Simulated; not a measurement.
HgI2 (P4₂/nmc, No. 137): smallest direct gap on the k points sampled by level of theory

No measured value is used here.

| level (code) | value (eV) | cell (Å³/atom) |
|---|---|---|
| LDA | 0.90 | 37.20 |
| PBE | 1.20 | 39.34 |
| PBEsol | 1.07 | 39.96 |
| r²SCAN | 1.57 | 42.90 |
| dielectric-dependent PBEsol hybrid | 2.06 | 39.97 |
| HSE06 | 2.07 | 39.97 |
| HSE06+SOC | 1.77 | 39.34 |
| PBE0 | 2.72 | 39.97 |
| r²SCAN0 | 2.93 | 39.97 |

Computed values are for a static lattice. Levels without +SOC have no spin–orbit coupling; where heavier elements are present it shifts gaps, mostly down, and can invert bands.  Values are at the PBEsol cell; LDA at the level's own relaxed cell; PBE at a fixed cell, not relaxed at this level and not confirmed as the measured one; PBEsol at the level's own equilibrium cell; r²SCAN at the level's own equilibrium cell; HSE06+SOC at a fixed cell, not relaxed at this level and not confirmed as the measured one. Cutoffs and k meshes differ between the levels. The program's density-functional and Hartree–Fock values are scalar-relativistic unless marked +SOC, with PAW data made under PBE.

The program is a code for electronic structure.
